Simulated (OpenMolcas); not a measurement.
**A workflow on BNH6 (SMILES [BH3-][NH3+])**

We compute the energy (singlet BNH6, HF/6-31G), then the excited states (singlet BNH6, CASSCF(4,4)/6-31G), then the excited states (singlet BNH6, CASPT2(4,4)/6-31G), then a single-point energy (singlet BNH6, CASPT2(4,4)/6-31G) of BH6N. 

Program for the calculation: OpenMolcas 26.06.

## 1. The structure to begin with

BNH6 has 8 atoms, charge 0, and is taken as a singlet. As SMILES, `[BH3-][NH3+]`. The coordinates come from a PBE0-D4/def2-TZVP relaxation.

Bond lengths: B1–N2 1.639 Å, B1–H3 1.212 Å, B1–H4 1.212 Å, B1–H5 1.212 Å, N2–H6 1.015 Å, N2–H7 1.015 Å, N2–H8 1.015 Å. Some angles: B1–N2–H6 110.9°, B1–N2–H7 110.9°, B1–N2–H8 110.9°, N2–B1–H3 105.3°, N2–B1–H4 105.3°, N2–B1–H5 105.3°, H6–N2–H7 108.0°, H6–N2–H8 108.0°, H7–N2–H8 108.0°, H3–B1–H4 113.3°.

## 2. A single-point energy at HF/6-31G (RICD fitting) (run 1)

input.xyz reads:

```xyz
8

B     -0.191300     0.250800    -0.775400
N      0.206500    -0.255100     0.731700
H     -0.078200    -0.728400    -1.481000
H     -1.332600     0.649700    -0.687200
H      0.604400     1.126600    -1.038400
H      0.140800     0.507000     1.398700
H      1.156600    -0.611300     0.755300
H     -0.414000    -0.996500     1.040500
```

step1.input reads:

```
&GATEWAY
 Coord = input.xyz
 Basis = 6-31G
 Group = NoSym
 RICD

&SEWARD

&SCF
 PrOrbitals = 0
```

Launch:

```sh
$ export MOLCAS_MEM=1860
$ pymolcas step1.input > step1.log
```

Standard output:

```text
--- Start Module: gateway ---
[...]
--- Stop Module: gateway /rc=_RC_ALL_IS_WELL_ ---
--- Start Module: seward ---
[...]
      Basis functions           30
--- Stop Module: seward /rc=_RC_ALL_IS_WELL_ ---
--- Start Module: scf ---
[...]
       Convergence after   9 Iterations
[...]
::    Total SCF energy                                -82.5813941383
[...]
      Total spin, S                                     0.0000000000
[...]
      Total electronic charge=   18.000000
      Total            charge=   -0.000000
[...]
      Dipole Moment (debye):
      Origin of the operator (angstrom)=    0.0278   -0.0278    0.0546
                   X=  1.4283E+00               Y= -1.8160E+00               Z=  5.4102E+00           Total=  5.8829E+00
      Quadrupole Moment (debye*angstrom):
[...]
--- Stop Module: scf /rc=_RC_ALL_IS_WELL_ ---
[...]
```

Wall time 1.4 s (1 thread of Arm Neoverse V2, shared host); peak memory 0.08 GiB.

## 3. The vertical excitations at CASSCF(4,4)/6-31G (RICD fitting, 3 states averaged) (run 2)

input.xyz is that of step 2.

step2.inp reads:

```
* BH6N CASSCF
&GATEWAY
Coord=input.xyz
Basis=6-31G
Group=NoSym
RICD
&SEWARD
&RASSCF
FileOrb=$CurrDir/step1.ScfOrb
Spin=1
Nactel=4 0 0
Inactive=7
Ras2=4
CIRoot=3 3 1
OrbListing=Nothing
OrbAppear=Compact
```

Launch:

```sh
$ export MOLCAS_MEM=1860
$ pymolcas step2.inp > step2.log
```

Standard output:

```text
--- Start Module: gateway ---
[...]
--- Stop Module: gateway /rc=_RC_ALL_IS_WELL_ ---
--- Start Module: seward ---
[...]
      Basis functions           30
--- Stop Module: seward /rc=_RC_ALL_IS_WELL_ ---
--- Start Module: rasscf ---
[...]
      Number of active orbitals                  4
[...]
      Spin quantum number                      0.0
[...]
      Active orbitals                            4
[...]
      Number of CSFs                            20
[...]
      Number of root(s) required                 3
[...]
      Convergence after 22 iterations
[...]
      printout of CI-coefficients larger than  0.05 for root  1
      energy=     -82.578653
      conf/sym  1111     Coeff  Weight
             1  2200  -0.99625 0.99252
             8  2002   0.08228 0.00677
[...]
      Natural orbitals and occupation numbers for root  1
      sym 1:   1.999911   1.986315   0.000068   0.013706
      Natural orbitals and occupation numbers for root  2
      sym 1:   0.999934   1.986630   1.000120   0.013316
      Natural orbitals and occupation numbers for root  3
      sym 1:   1.999478   0.992840   1.007346   0.000337
      ************************************************************************************************************************
      *                                                    Final results                                                     *
[...]
::    RASSCF root number  1 Total energy:    -82.57865285
::    RASSCF root number  2 Total energy:    -82.25490974
::    RASSCF root number  3 Total energy:    -82.24992515
[...]
      Total electronic charge=   18.000000
      Total            charge=   -0.000000
[...]
      Dipole Moment (debye):
      Origin of the operator (angstrom)=    0.0278   -0.0278    0.0546
                   X= -2.2627E+00               Y=  1.0290E+00               Z= -8.1249E-01           Total=  2.6152E+00
      Quadrupole Moment (debye*angstrom):
[...]
--- Stop Module: rasscf /rc=_RC_ALL_IS_WELL_ ---
[...]
```

It took 2.3 s on 1 thread of Arm Neoverse V2, shared host; peak memory 0.08 GiB.

The roots found:

| excited state | energy (eV) |
| --- | --- |
| 1 | 8.809 |
| 2 | 8.945 |

Run 3 isn't shown in full; the table further down has it.

## 4. The distorted shape: a single-point energy at CASPT2(4,4)/6-31G (RICD fitting, ipea shift 0.25 Eh, pt2 variant SS) (run 4)

step4.inp reads:

```
* BH6N CASPT2
&GATEWAY
Coord
8
angstrom
B       -0.788001       1.009651      -3.036053
N        0.206500      -0.255100       0.731700
H       -0.674901       0.030451      -3.741653
H       -1.929301       1.408551      -2.947853
H        0.007699       1.885451      -3.299053
H        0.140800       0.507000       1.398700
H        1.156600      -0.611300       0.755300
H       -0.414000      -0.996500       1.040500
Basis = 6-31G
Group = NoSym
RICD
&SEWARD
&RASSCF
FileOrb = $CurrDir/step2.RasOrb
Spin = 1
Nactel = 4 0 0
Inactive = 7
Ras2 = 4
OrbListing = Nothing
OrbAppear = Compact
&CASPT2
Imaginary = 0.2
&RASSI
NrOfJobIphs = 1 all
IphNames
JOBMIX
EJob
```

Launch:

```sh
$ export MOLCAS_MEM=1860
$ pymolcas step4.inp > step4.log
```

Standard output:

```text
--- Start Module: gateway ---
[...]
--- Stop Module: gateway /rc=_RC_ALL_IS_WELL_ ---
[...]
      Basis functions           30
[...]
      Number of active orbitals                  4
[...]
      Spin quantum number                      0.0
[...]
      Active orbitals                            4
[...]
      Number of CSFs                            20
[...]
      Number of root(s) required                 1
[...]
      Convergence after 29 iterations
[...]
      printout of CI-coefficients larger than  0.05 for root  1
      energy=     -82.538872
      conf/sym  1111     Coeff  Weight
             1  2200  -0.99417 0.98837
             8  2002   0.09682 0.00937
      Natural orbitals and occupation numbers for root  1
      sym 1:   1.999815   1.976924   0.004337   0.018924
      ************************************************************************************************************************
      *                                                    Final results                                                     *
[...]
::    RASSCF root number  1 Total energy:    -82.53887171
[...]
      Total electronic charge=   18.000000
      Total            charge=   -0.000000
[...]
      Dipole Moment (debye):
      Origin of the operator (angstrom)=   -0.2418    0.3150   -0.9667
                   X=  7.8583E-01               Y= -1.0063E+00               Z=  3.0069E+00           Total=  3.2667E+00
      Quadrupole Moment (debye*angstrom):
[...]
--- Start Module: caspt2 ---
[...]
      E2 (Variational):          -0.1559613149
      Total energy:             -82.6948330262
[...]
      Reference weight:           0.94746
[...]
::    CASPT2 Root  1     Total energy:    -82.69483303
[...]
--- Stop Module: caspt2 /rc=_RC_ALL_IS_WELL_ ---
--- Start Module: rassi ---
[...]
 ###    WARNING: EJOB used when HEFF is available, possible                  ###
 ###    extra interaction between states is ignored!                         ###
 ###############################################################################
[...]
::    RASSI State    1     Total energy:     -82.69483302621224
[...]
  SPIN-FREE ENERGIES:
  (Shifted by EMIN (a.u.) =        -82.6948330262)
 SF State       Relative EMIN(au)   Rel lowest level(eV)    D:o, cm**(-1)
     1             0.0000000000        0.0000000000              0.0000
[...]
--- Stop Module: rassi /rc=_RC_ALL_IS_WELL_ ---
[...]
```

It took 2.4 s on 1 thread of Arm Neoverse V2, shared host; peak memory 0.08 GiB.

## 5. Overview of the runs

| run | level | task | active rule | partner | energy (Eh) | dipole moment (D) of the reference | wall time |
| --- | --- | --- | --- | --- | --- | --- | --- |
| 1 | HF/6-31G (RICD fitting) | energy | – | base | -82.581394 | 5.88 | 1.4 s |
| 2 | CASSCF(4,4)/6-31G (RICD fitting, 3 states averaged) | excited | frontier window | base | -82.578653 | 6.80 | 2.3 s |
| 3 | CASPT2(4,4)/6-31G (RICD fitting, ipea shift 0.25 Eh, pt2 variant MS, 3 states averaged) | excited | frontier window | base | -82.766976 | 6.80 | 2.2 s |
| 4 | CASPT2(4,4)/6-31G (RICD fitting, ipea shift 0.25 Eh, pt2 variant SS) | energy | frontier window | B1–N2 4.10 Å | -82.694833 | 3.27 | 2.4 s |

## 6. Outcome

| quantity | value |
| --- | --- |
| distorted shape: total energy | -82.69483 Eh |
| distorted shape: dipole moment (CASSCF density) | 3.27 D |

All runs together took 8.2 s, the longest 2.4 s.
